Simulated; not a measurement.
Born–Oppenheimer molecular dynamics of H₄N (5 atoms, charge 1, multiplicity 1). It goes on from the last frame of an earlier run, with new velocities.

Computed with an electronic-structure code, RKS B3LYP-D4/6-31G.

```yaml
ensemble: NVT, Langevin thermostat
time_step: 1 fs
steps_asked: 266
set_temperature: 500 K
friction: 0.001 /fs
seed: 199744
```

Frames 10 fs apart, positions in Å.

Velocities at 130 fs (Å/ps):

```
N 0.22 -1.65 -1.67
H -23.03 11.98 -22.04
H 29.19 8.04 -8.73
H 10.49 -25.24 32.99
H 21.52 -1.40 -20.61
```

```xyz
5
Properties=species:S:1:pos:R:3 time_fs=130 energy_less_start_eV=-0.104 T=400
N 0.927 -1.072 0.406
H 1.562 -1.478 1.184
H 1.623 -0.908 -0.333
H 0.432 -0.198 0.622
H 0.160 -1.756 0.065
5
Properties=species:S:1:pos:R:3 time_fs=140 energy_less_start_eV=-0.156 T=419
N 0.956 -1.089 0.374
H 1.402 -1.594 1.206
H 1.610 -0.701 -0.351
H 0.464 -0.320 0.817
H 0.305 -1.807 -0.090
5
Properties=species:S:1:pos:R:3 time_fs=150 energy_less_start_eV=-0.181 T=416
N 0.972 -1.103 0.374
H 1.543 -1.705 1.015
H 1.718 -0.604 -0.213
H 0.357 -0.423 0.804
H 0.363 -1.693 -0.276
5
Properties=species:S:1:pos:R:3 time_fs=160 energy_less_start_eV=-0.204 T=450
N 0.995 -1.109 0.347
H 1.437 -1.779 1.003
H 1.699 -0.429 -0.117
H 0.376 -0.570 0.939
H 0.479 -1.676 -0.367
5
Properties=species:S:1:pos:R:3 time_fs=170 energy_less_start_eV=-0.203 T=468
N 1.010 -1.120 0.344
H 1.529 -1.834 0.832
H 1.746 -0.390 -0.001
H 0.285 -0.672 0.886
H 0.558 -1.509 -0.511
5
Properties=species:S:1:pos:R:3 time_fs=180 energy_less_start_eV=-0.178 T=436
N 1.032 -1.125 0.311
H 1.454 -1.899 0.778
H 1.750 -0.302 0.212
H 0.295 -0.815 0.957
H 0.668 -1.443 -0.600
5
Properties=species:S:1:pos:R:3 time_fs=190 energy_less_start_eV=-0.140 T=422
N 1.056 -1.140 0.311
H 1.496 -1.960 0.611
H 1.755 -0.291 0.326
H 0.196 -0.916 0.830
H 0.770 -1.229 -0.685
5
Properties=species:S:1:pos:R:3 time_fs=200 energy_less_start_eV=-0.113 T=403
N 1.066 -1.134 0.273
H 1.471 -1.988 0.522
H 1.761 -0.359 0.637
H 0.186 -1.042 0.833
H 0.906 -1.117 -0.739
5
Properties=species:S:1:pos:R:3 time_fs=210 energy_less_start_eV=-0.132 T=422
N 1.092 -1.144 0.260
H 1.473 -2.037 0.316
H 1.712 -0.358 0.675
H 0.120 -1.112 0.662
H 1.020 -0.884 -0.730
5
Properties=species:S:1:pos:R:3 time_fs=220 energy_less_start_eV=-0.161 T=451
N 1.111 -1.133 0.213
H 1.523 -2.024 0.267
H 1.685 -0.544 0.904
H 0.130 -1.209 0.615
H 1.116 -0.782 -0.741
5
Properties=species:S:1:pos:R:3 time_fs=230 energy_less_start_eV=-0.213 T=473
N 1.143 -1.148 0.202
H 1.566 -2.039 0.042
H 1.611 -0.516 0.910
H 0.119 -1.287 0.436
H 1.196 -0.624 -0.676
5
Properties=species:S:1:pos:R:3 time_fs=240 energy_less_start_eV=-0.230 T=510
N 1.170 -1.139 0.173
H 1.699 -2.010 0.086
H 1.590 -0.723 1.042
H 0.145 -1.346 0.373
H 1.254 -0.528 -0.642
```

Of the whole run (266 fs, mean temperature of the second half 374 K): The mean temperature of the second half is 25 % below the set value. A run of 0.27 ps of so small a system gives no equilibrium averages. Limits of this set-up: no polarisation functions.

Time of the run: 62 s on 1 thread of Arm Neoverse V2, with other jobs on the host, peak memory 0.069 GiB.
